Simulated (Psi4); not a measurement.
# H2P2 (phosphanylidenephosphane): an attempt with Psi4

Wanted: a single-point energy of H2P2 (phosphanylidenephosphane).

The calculation is run with Psi4 1.11.

## (1) The system as given

H2P2: 4 atoms, total charge 0, spin state singlet. SMILES: `P=P`. The shape comes from GFN2-xTB, which is rough for such elements, and wasn't checked as a minimum.

Bond lengths: P1–P2 2.016 Å, P1–H3 1.403 Å, P2–H4 1.403 Å. Angles: P1–P2–H4 94.8°, P2–P1–H3 94.8°.

## (2) The input as written

File h2p2.in:

```
memory 1.6 GB

molecule system {
  0 1
  P
  P 1 r2
  H 1 r3 2 a3
  H 2 r4 1 a4 3 d4

  r2 = 2.015516
  r3 = 1.402967
  a3 = 94.83087
  r4 = 1.403168
  a4 = 94.83807
  d4 = 179.99768
}

set {
  basis 6-31+G*
  reference uhf
  scf_type direct
  mp_type df
  qc_module fnocc
}

energy_value = energy('mp3')
```

Started as:

```bash
$ psi4 -n 1 h2p2.in h2p2.out
```

h2p2.out:

```text
Psi4 1.11 release

psi4.driver.p4util.exceptions.MissingMethodError: Method=mp3 is not available for any derivative level under conditions MP_TYPE=DF, REFERENCE=UHF, FREEZE_CORE=FALSE, QC_MODULE=FNOCC. See Or did you mean? ep2 mp2 omp2 omp3 cc3 mp4 ci3 mp5 mp6 mp7 mp8 mp9 mp10 mp11 mp12 mp13 mp14 mp15 mp16 mp17 mp18 mp19 mp20 mp21 mp22 mp23 mp24 mp25 mp26 mp27 mp28 mp29 mp30 mp31 mp32 mp33 mp34 mp35 mp36 mp37 mp38 mp39 mp40 mp41 mp42 mp43 mp44 mp45 mp46 mp47 mp48 mp49 mp50 mp51 mp52 mp53 mp54 mp55 mp56 mp57 mp58 mp59 mp60 mp61 mp62 mp63 mp64 mp65 mp66 mp67 mp68 mp69 mp70 mp71 mp72 mp73 mp74 mp75 mp76 mp77 mp78 mp79 mp80 mp81 mp82 mp83 mp84 mp85 mp86 mp87 mp88 mp89 mp90 mp91 mp92 mp93 mp94 mp95 mp96 mp97 mp98 th3 ms0 ms1 ms2 mvs m05 m06 m11 mp2d

Printing out the relevant lines from the Psithon --> Python processed input file:
    core.set_global_option("BASIS", "6-31+G*")
    core.set_global_option("REFERENCE", "uhf")
    core.set_global_option("SCF_TYPE", "direct")
    core.set_global_option("MP_TYPE", "df")
    core.set_global_option("QC_MODULE", "fnocc")
--> energy_value = energy('mp3')

!----------------------------------------------------------------------------------!
!                                                                                  !
!  Method=mp3 is not available for any derivative level under conditions           !
!     MP_TYPE=DF, REFERENCE=UHF, FREEZE_CORE=FALSE, QC_MODULE=FNOCC. See           !
! Or did you   !
!     mean? ep2 mp2 omp2 omp3 cc3 mp4 ci3 mp5 mp6 mp7 mp8 mp9 mp10 mp11 mp12 mp13  !
!     mp14 mp15 mp16 mp17 mp18 mp19 mp20 mp21 mp22 mp23 mp24 mp25 mp26 mp27 mp28   !
!     mp29 mp30 mp31 mp32 mp33 mp34 mp35 mp36 mp37 mp38 mp39 mp40 mp41 mp42 mp43   !
!     mp44 mp45 mp46 mp47 mp48 mp49 mp50 mp51 mp52 mp53 mp54 mp55 mp56 mp57 mp58   !
!     mp59 mp60 mp61 mp62 mp63 mp64 mp65 mp66 mp67 mp68 mp69 mp70 mp71 mp72 mp73   !
!     mp74 mp75 mp76 mp77 mp78 mp79 mp80 mp81 mp82 mp83 mp84 mp85 mp86 mp87 mp88   !
!     mp89 mp90 mp91 mp92 mp93 mp94 mp95 mp96 mp97 mp98 th3 ms0 ms1 ms2 mvs m05    !
!     m06 m11 mp2d                                                                 !
!                                                                                  !
!----------------------------------------------------------------------------------!

    Psi4 run time: 0:00:00.10
```

It took 0.95 s on 1 thread of Intel Xeon Platinum 8488C (Sapphire Rapids), shared host; peak memory 0.14 GiB.

## (3) Reading the log

The input was rejected.

The log says `Method=mp3 is not available for any derivative level under conditions`. As typed, the program can't run this.
